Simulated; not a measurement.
Input file for the program: R-CCSD(T)/aug-cc-pVTZ on CH5N (SMILES CN).

Input:
```yaml
crystal:
  periodic: [false, false, false]
  atoms:
    - {symbol: C, position_ang: [-0.03222210, -0.68712023, 3.63763162]}
    - {symbol: N, position_ang: [0.17602359, 0.70505111, 3.22945393]}
    - {symbol: H, position_ang: [0.50856537, -1.33967318, 2.95190580]}
    - {symbol: H, position_ang: [-1.09254270, -0.92931948, 3.55153124]}
    - {symbol: H, position_ang: [0.28635991, -0.91652906, 4.66214022]}
    - {symbol: H, position_ang: [1.15350248, 0.95817660, 3.31386143]}
    - {symbol: H, position_ang: [-0.34753208, 1.33930874, 3.82043991]}
basis:
  gaussian:
    orbitals: aug-cc-pVTZ
magnetization: {spin_polarized: false}
correlation: {method: ccsd_t, electrons: outside_noble_gas}
scf: {lower_state_search: off}
```

Predict the final total energy.

-95.7061 hartree (reference determinant -95.2554, T1 diagnostic 0.009).

How many basis functions does it have, and what does it roughly cost on one machine?

207 functions; roughly 60 core-seconds.
